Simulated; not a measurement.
Reaction: CHN (formonitrile, SMILES C#N) → CHN+ (parent SMILES C#N, doublet) + e-
Each species at its own B3LYP-D3(BJ)/def2-TZVP minimum.

Quantity: adiabatic ionisation energy (0 K, harmonic B3LYP-D3(BJ) zero-point energies), in eV. Radicals and triplets start from unrestricted determinants; spin-orbit coupling is neglected. CBS(X,Y): correlation extrapolated as X^-3, Hartree-Fock from the larger set (Q,5: extrapolated as (X+1)exp(-9√X)). A bracket is a step between two methods taken in the basis named. Functionals run without relativity, which enters their misses. Double hybrids freeze cores in their MP2 part. '+ core + X2C': CCSD(T) terms for core correlation (cc-pwCVTZ) and scalar relativity (cc-pVTZ-DK). The UHF reference of CHN+ (parent SMILES C#N, doublet) is spin-contaminated (<S^2> up to 0.04 over the pure value in the sets run).

Measured: 13.60 eV (CCCBDB table in ASE).

What does PBE/def2-TZVPD give here, and how do the other levels compare?

PBE gives 13.46 eV, 0.14 eV below it. Errors of the others: r2SCAN/def2-TZVPD -0.24; B3LYP/def2-TZVPD -0.13; PBE0/def2-TZVPD -0.22; wB97M-V/def2-TZVPD -0.23; B2PLYP/def2-TZVPD -0.10; CCSD(T)/CBS(cc-pVQZ,cc-pV5Z) + core + X2C 0.02; CCSD(T)/CBS(cc-pVQZ,cc-pV5Z) + [CCSDT(Q) - CCSD(T)]/cc-pVTZ + [CCSDTQ - CCSDT(Q)]/cc-pVDZ + core + X2C 0.00 eV. Nearer than PBE: B3LYP/def2-TZVPD, B2PLYP/def2-TZVPD, CCSD(T)/CBS(cc-pVQZ,cc-pV5Z) + core + X2C, CCSD(T)/CBS(cc-pVQZ,cc-pV5Z) + [CCSDT(Q) - CCSD(T)]/cc-pVTZ + [CCSDTQ - CCSDT(Q)]/cc-pVDZ + core + X2C.
